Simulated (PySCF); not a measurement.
# One shape, several levels: C5H12O (neopentyl alcohol)

We compute a comparison of 5 runs (HF/STO-3G, B2PLYP/6-31G*, M06-2X/6-31G*, M06-L/6-31G*, SCS-MP2/6-31G*) of C5H12O (neopentyl alcohol). Input form: a Python script.

Program for the calculation: PySCF 2.14.0.

2 further runs of the same task are left out: 2 set aside as unsound or not needed.

## Step 1: Starting point

C5H12O: 18 atoms, total charge 0, spin state singlet. As SMILES, `CC(C)(C)CO`. The shape is that of a GFN2-xTB optimisation. This is one conformer, not always the lowest.

Some bond lengths: C1–C2 1.529 Å, C2–C3 1.529 Å, C2–C4 1.532 Å, C2–C5 1.543 Å, C5–O6 1.406 Å, C1–H7 1.087 Å, C1–H8 1.087 Å, C1–H9 1.088 Å, C3–H10 1.088 Å, C3–H11 1.087 Å, C3–H12 1.088 Å, C4–H13 1.089 Å, C4–H14 1.089 Å, C4–H15 1.087 Å, C5–H16 1.101 Å, C5–H17 1.092 Å. Some angles: C1–C2–C3 110.1°, C1–C2–C4 109.7°, C1–C2–C5 109.2°, C3–C2–C4 109.4°, C3–C2–C5 108.4°, C4–C2–C5 110.1°, C2–C5–O6 114.2°, C2–C1–H7 110.4°, C2–C1–H8 110.1°, C2–C1–H9 110.6°.

## Step 2: A single-point energy at HF/STO-3G (run 1)

input.xyz reads:

```xyz
18

C     -0.350770    -1.376500     0.652090
C      0.142820    -0.075280     0.018110
C      1.644470     0.088560     0.257500
C     -0.131790    -0.098830    -1.489180
C     -0.587850     1.115980     0.671210
O     -1.984390     1.093990     0.511390
H     -0.058040    -1.423880     1.698230
H     -1.435540    -1.429170     0.599650
H      0.067860    -2.237440     0.136030
H      2.014440     0.992650    -0.221490
H      2.185310    -0.762050    -0.150120
H      1.858250     0.153110     1.321880
H      0.109500     0.862140    -1.941090
H     -1.174770    -0.333410    -1.694300
H      0.478860    -0.861440    -1.966820
H     -0.172960     2.056500     0.276870
H     -0.422390     1.097060     1.750890
H     -2.183000     1.138010    -0.430850
```

input.py reads:

```python
from pyscf import gto, scf

mol = gto.M(
    atom='input.xyz',
    max_memory=1860,
    basis='sto-3g',
    verbose=3,
)

mf = scf.RHF(mol)
mf.conv_tol = 1e-10
mf.kernel()
if not mf.converged:
    mf = mf.newton().run(mf.mo_coeff, mf.mo_occ)

e_tot = mf.e_tot
print('Final energy', e_tot)
```

Run with:

```sh
OMP_NUM_THREADS=1 python input.py
```

Output:

```text
converged SCF energy = -267.868991650043
Final energy -267.8689916500429
```

It took 2.8 s on 1 thread of Intel Xeon at 2.70GHz, shared host; peak memory 0.1 GiB.

## Step 3: The energy at B2PLYP/6-31G(d) (spherical functions) (run 2)

job.py reads:

```python
from pyscf import gto, dft, mp

molecule = gto.M(
    atom='''
C   -0.350770  -1.376500   0.652090
C    0.142820  -0.075280   0.018110
C    1.644470   0.088560   0.257500
C   -0.131790  -0.098830  -1.489180
C   -0.587850   1.115980   0.671210
O   -1.984390   1.093990   0.511390
H   -0.058040  -1.423880   1.698230
H   -1.435540  -1.429170   0.599650
H    0.067860  -2.237440   0.136030
H    2.014440   0.992650  -0.221490
H    2.185310  -0.762050  -0.150120
H    1.858250   0.153110   1.321880
H    0.109500   0.862140  -1.941090
H   -1.174770  -0.333410  -1.694300
H    0.478860  -0.861440  -1.966820
H   -0.172960   2.056500   0.276870
H   -0.422390   1.097060   1.750890
H   -2.183000   1.138010  -0.430850
''',
    verbose=3,
    max_memory=1860,
    basis='6-31g*',
    charge=0,
)

mf = dft.RKS(molecule)
mf.xc = '0.53*HF + 0.47*B88, 0.73*LYP'
mf.grids.level = 5
mf.conv_tol = 1e-10
mf.kernel()
if not mf.converged:
    mf = mf.newton().run(mf.mo_coeff, mf.mo_occ)

pt = mp.MP2(mf, frozen=6).run()
etot = mf.e_tot + 0.27 * pt.e_corr
print('PT2 part  %.8f' % (0.27 * pt.e_corr))
print('E = %.10f Eh' % etot)
```

Run with:

```sh
OMP_NUM_THREADS=1 python job.py
```

Output:

```text
converged SCF energy = -272.359307305834
E(RMP2) = -273.373578039682  E_corr = -1.01427073384789
E(SCS-RMP2) = -273.360998467071  E_corr = -1.00169116123743
PT2 part  -0.27385310
E = -272.6331604040 Eh
```

Run time: 61 s. Hardware: 1 thread of Intel Xeon at 2.70GHz, shared host; peak memory 0.59 GiB.

Runs 3 to 4 aren't shown in full; the table further down has their settings and results.

## Step 4: The energy at SCS-MP2/6-31G(d) (spherical functions) (run 5)

input.py reads:

```python
from pyscf import gto, mp

system = gto.M(
    atom=[
    ('C', (-0.350770, -1.376500, 0.652090)),
    ('C', (0.142820, -0.075280, 0.018110)),
    ('C', (1.644470, 0.088560, 0.257500)),
    ('C', (-0.131790, -0.098830, -1.489180)),
    ('C', (-0.587850, 1.115980, 0.671210)),
    ('O', (-1.984390, 1.093990, 0.511390)),
    ('H', (-0.058040, -1.423880, 1.698230)),
    ('H', (-1.435540, -1.429170, 0.599650)),
    ('H', (0.067860, -2.237440, 0.136030)),
    ('H', (2.014440, 0.992650, -0.221490)),
    ('H', (2.185310, -0.762050, -0.150120)),
    ('H', (1.858250, 0.153110, 1.321880)),
    ('H', (0.109500, 0.862140, -1.941090)),
    ('H', (-1.174770, -0.333410, -1.694300)),
    ('H', (0.478860, -0.861440, -1.966820)),
    ('H', (-0.172960, 2.056500, 0.276870)),
    ('H', (-0.422390, 1.097060, 1.750890)),
    ('H', (-2.183000, 1.138010, -0.430850)),
],
    charge=0,
    basis='6-31g*',
    max_memory=1860,
    verbose=3,
)

hf = system.RHF()
hf.conv_tol = 1e-10
hf.kernel()
if not hf.converged:
    hf = hf.newton().run(hf.mo_coeff, hf.mo_occ)

pt = mp.MP2(hf, frozen=6).run()
energy = hf.e_tot + 1.2 * pt.e_corr_os + pt.e_corr_ss / 3
print('E(%s) = %.9f' % ('SCS-MP2', energy))
```

Run with:

```sh
OMP_NUM_THREADS=1 python input.py
```

Output:

```text
converged SCF energy = -271.177214848582
E(RMP2) = -272.011706230872  E_corr = -0.834491382289588
E(SCS-RMP2) = -272.001797670347  E_corr = -0.824582821765048
E(SCS-MP2) = -272.001797670
```

It took 6.6 s on 1 thread of Intel Xeon at 2.70GHz, shared host; peak memory 0.34 GiB.

## Step 5: Overview of the runs

| run | level | frozen core orbitals | integration grid | energy (Eh) | dipole moment (D) of the reference | HOMO energy (eV) | LUMO energy (eV) | wall time |
| --- | --- | --- | --- | --- | --- | --- | --- | --- |
| 1 | HF/STO-3G | – | – | -267.868992 | 1.49 | -9.19 | 15.54 | 2.8 s |
| 2 | B2PLYP/6-31G* (spherical functions) | 6 | 5 | -272.633160 | 1.70 | -8.89 | 3.38 | 61 s |
| 3 | M06-2X/6-31G* (spherical functions) | – | 5 | -272.834712 | 1.66 | -8.93 | 2.91 | 95 s |
| 4 | M06-L/6-31G* (spherical functions) | – | 5 | -272.924656 | 1.59 | -6.08 | 1.84 | 2.1 min |
| 5 | SCS-MP2/6-31G* (spherical functions) | 6 | – | -272.001798 | 1.81 | -11.39 | 5.62 | 6.6 s |

## Step 6: Summary of results

| quantity | value |
| --- | --- |
| run 5: total energy | -272.00180 Eh |
| run 5: dipole moment (Hartree–Fock density) | 1.81 D |
| run 5: HOMO energy (Hartree–Fock orbitals) | -11.39 eV |
| run 5: LUMO energy (Hartree–Fock orbitals) | 5.62 eV |
| run 5: HOMO–LUMO gap (Hartree–Fock orbitals) | 17.01 eV |
| run 5: correlation energy (6 core orbitals frozen) | -824.6 mEh |

Over runs 1, 2, 3, 4 the dipole moment (its size) runs from 1.49 D (HF/STO-3G) to 1.70 D (B2PLYP/6-31G*). The two ends differ in method and basis. A double hybrid's value is that of its SCF part. Over runs 1, 2, 3, 4 the HOMO–LUMO gap runs from 7.92 eV (M06-L/6-31G*) to 24.73 eV (HF/STO-3G). Totals of different functionals can't be ranked against each other. In run 1 the basis is minimal, so the values are rough. All runs together took 4.8 min, the longest 2.1 min.
